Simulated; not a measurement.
Rock-salt SrTe, treated with Hartree–Fock (PAW).

Numerical settings: plane-wave cutoff 460 eV, 8×8×8 k mesh, Fermi–Dirac smearing 0.01 eV, scalar-relativistic PAW data made under PBE.

Cell (measured lattice):

Space group Fm-3m (No. 225); a = b = c = 6.640 Å, α = β = γ = 90.00°

```json
[
 {"atom": "Sr", "site": "4a", "symmetry": "m-3m", "x": "0.0000", "y": "0.0000", "z": "0.0000"},
 {"atom": "Te", "site": "4b", "symmetry": "m-3m", "x": "0.5000", "y": "0.5000", "z": "0.5000"}
]
```
(The calculation used a cell of 2 atoms; values per cell refer to that cell.)

Estimate the band gap, smallest direct gap on the k points sampled and Γ–Γ gap that the calculation returns.


- band gap = 7.69 eV (on the SCF k mesh)
- smallest direct gap on the k points sampled = 8.79 eV
- Γ–Γ gap = 9.55 eV

Note: cell and atoms aren't relaxed at this level (pressure 5.3 GPa).

Spin–orbit coupling is not included; with these elements it can move the gap by several tenths of an eV or more.
